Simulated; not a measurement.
Input (B3LYP-D3(BJ)/def2-TZVP):

Input:
```yaml
crystal:
  periodic: [false, false, false]
  atoms:
    - {symbol: C, position_ang: [0.00390376, -0.65880797, 0.91121731]}
    - {symbol: C, position_ang: [-0.00049945, 0.66991332, 0.90826046]}
    - {symbol: C, position_ang: [0.01310914, -0.77313370, -0.58778174]}
    - {symbol: C, position_ang: [0.00680707, 0.77755109, -0.59133250]}
    - {symbol: H, position_ang: [0.00210260, -1.41128900, 1.67898253]}
    - {symbol: H, position_ang: [-0.00725107, 1.42603803, 1.67239097]}
    - {symbol: H, position_ang: [-0.86964152, -1.23631423, -1.02602052]}
    - {symbol: H, position_ang: [0.90547635, -1.22845905, -1.01479185]}
    - {symbol: H, position_ang: [0.89429478, 1.23885002, -1.02190577]}
    - {symbol: H, position_ang: [-0.88101644, 1.23069893, -1.02983641]}
basis:
  gaussian:
    orbitals: def2-TZVP
hamiltonian:
  xc: b3lyp
  dispersion: d3bj
relax: {f_tol: 0.002, max_steps: 150}
```

End of the output:

```
reference -4245.88986260 eV, -156.0335744829 hartree; 15, 15 occupied and 145, 145 virtual orbitals, 984 factors
relax step   3: F+E_penalty+E_count = -4246.18875418 eV  Δ(F+E_penalty+E_count) = -2.391e-3 eV  max|allowed force component| = 5.443e-2 eV/Å  Δτ_max = 0.0138 Å  (31 SCF iters, accepted)
these checks for a lower state are left out or cut short: starts, cluster_reference, orbital_swaps, neighbouring_geometries, increment
integrals: 0.06 GiB planned
984 factors; their error is unknown
mean field: 0.67 GiB planned
mean field -4245.88967073 eV, -156.0335674319 hartree, gradient 2.1e-5 eV, S^2 0.000000; 0 other end points of the search recorded, 0 dependent functions left out
the calculation of the forces begins
reference -4245.88992076 eV, -156.0335766205 hartree; 15, 15 occupied and 145, 145 virtual orbitals, 984 factors
relax step   4: F+E_penalty+E_count = -4246.18880629 eV  Δ(F+E_penalty+E_count) = -5.210e-5 eV  max|allowed force component| = 6.761e-2 eV/Å  Δτ_max = 0.0018 Å  (31 SCF iters, accepted)
these checks for a lower state are left out or cut short: starts, cluster_reference, orbital_swaps, neighbouring_geometries, increment
integrals: 0.06 GiB planned
984 factors; their error is unknown
mean field: 0.67 GiB planned
mean field -4245.88972138 eV, -156.0335692932 hartree, gradient 1.9e-5 eV, S^2 0.000000; 0 other end points of the search recorded, 0 dependent functions left out
the calculation of the forces begins
reference -4245.88997144 eV, -156.0335784830 hartree; 15, 15 occupied and 145, 145 virtual orbitals, 984 factors
relax step   5: F+E_penalty+E_count = -4246.18885963 eV  Δ(F+E_penalty+E_count) = -5.334e-5 eV  max|allowed force component| = 7.083e-3 eV/Å  Δτ_max = 0.0011 Å  (30 SCF iters, accepted)
these checks for a lower state are left out or cut short: starts, cluster_reference, orbital_swaps, neighbouring_geometries, increment
integrals: 0.06 GiB planned
984 factors; their error is unknown
mean field: 0.67 GiB planned
mean field -4245.88972559 eV, -156.0335694480 hartree, gradient 1.7e-5 eV, S^2 0.000000; 0 other end points of the search recorded, 0 dependent functions left out
the calculation of the forces begins
reference -4245.88997566 eV, -156.0335786378 hartree; 15, 15 occupied and 145, 145 virtual orbitals, 984 factors
relax step   6: F+E_penalty+E_count = -4246.18886243 eV  Δ(F+E_penalty+E_count) = -2.799e-6 eV  max|allowed force component| = 1.398e-3 eV/Å  Δτ_max = 0.0005 Å  (29 SCF iters, accepted)
integrals: 0.06 GiB planned
984 factors; their error is unknown
mean field: 0.67 GiB planned
mean field evaluation 64: about -4245.9145 eV, gradient 1.2e0 eV
mean field -4245.88972559 eV, -156.0335694480 hartree, gradient 1.3e-5 eV, S^2 0.000000; 1 other end points of the search recorded, 0 dependent functions left out
the calculation of the forces begins
reference -4245.88997566 eV, -156.0335786378 hartree; 15, 15 occupied and 145, 145 virtual orbitals, 984 factors
Total energy: -4246.18911249 eV, -156.0445717138 hartree
Atom 0 at     0.004391    -0.661912     0.917668 Å, force    -0.000138    -0.001381     0.000349 eV/Å
Atom 1 at    -0.001088     0.673102     0.914625 Å, force     0.000135     0.001398     0.000306 eV/Å
Atom 2 at     0.013152    -0.782542    -0.592888 Å, force     0.000277     0.000268     0.000230 eV/Å
Atom 3 at     0.006715     0.786912    -0.596465 Å, force    -0.000284    -0.000272     0.000225 eV/Å
Atom 4 at     0.003127    -1.404385     1.705313 Å, force     0.000007    -0.000016    -0.000037 eV/Å
Atom 5 at    -0.008441     1.419126     1.698874 Å, force    -0.000006     0.000001    -0.000023 eV/Å
Atom 6 at    -0.869901    -1.244953    -1.039027 Å, force    -0.000189     0.000099    -0.000223 eV/Å
Atom 7 at     0.904845    -1.237616    -1.029281 Å, force     0.000145     0.000020    -0.000300 eV/Å
Atom 8 at     0.894616     1.247327    -1.034980 Å, force     0.000189    -0.000102    -0.000223 eV/Å
Atom 9 at    -0.880131     1.239987    -1.044655 Å, force    -0.000136    -0.000015    -0.000305 eV/Å
Dipole moment:     0.000168    -0.000069    -0.030609 e Å
```
